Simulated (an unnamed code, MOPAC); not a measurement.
One group Y is varied and pulled off as a radical: cubic cage (HSiO1.5)7(YSiO1.5). Isolated molecules, 0 K electronic values unless said otherwise. Each species was relaxed from one start; no search for lower structures was made at this level. Strings in code marks are SMILES.

Quantity: electronic energy of homolysis of the Si–C bond between the cage and Y (relaxed doublet parts, no counterpoise, zero-point or spin–orbit term), in kJ/mol. Semi-empirical values (MOPAC) are differences of heats of formation. In def2-SVP and cc-pVDZ the basis set superposition error makes bonds too strong.

Level 1: PBE-D3(BJ)/def2-SVP (unnamed code)
Level 2: PBE0-D3(BJ)/def2-SVP // PBE-D3(BJ)/def2-SVP (unnamed code)
Level 3: AM1 // PBE-D3(BJ)/def2-SVP (MOPAC)
Level 4: PM7 // PBE-D3(BJ)/def2-SVP (MOPAC)

```
species                                                        level 1  level 2  level 3  level 4
-------------------------------------------------------------  -------  -------  -------  -------
vinyl: cubic cage (HSiO1.5)7(vinylSiO1.5)                        452.6    460.2    283.9    369.4
cyclopentyl: cubic cage (HSiO1.5)7(cyclopentylSiO1.5)            388.7    396.3    172.7    253.0
ethyl: cubic cage (HSiO1.5)7(ethylSiO1.5)                        410.1    415.4    206.7    277.9
tert-butyl: cubic cage (HSiO1.5)7(tert-butylSiO1.5)              377.9    386.8    143.5    216.9
trifluoromethyl: cubic cage (HSiO1.5)7(trifluoromethylSiO1.5)    382.7    388.2    128.9    358.3
but-3-enyl: cubic cage (HSiO1.5)7(but-3-enylSiO1.5)              413.7    419.9    208.7    284.4
n-butyl: cubic cage (HSiO1.5)7(n-butylSiO1.5)                    412.1    417.7    205.0    276.0
isopropyl: cubic cage (HSiO1.5)7(isopropylSiO1.5)                392.1    399.6    171.9    243.7
```
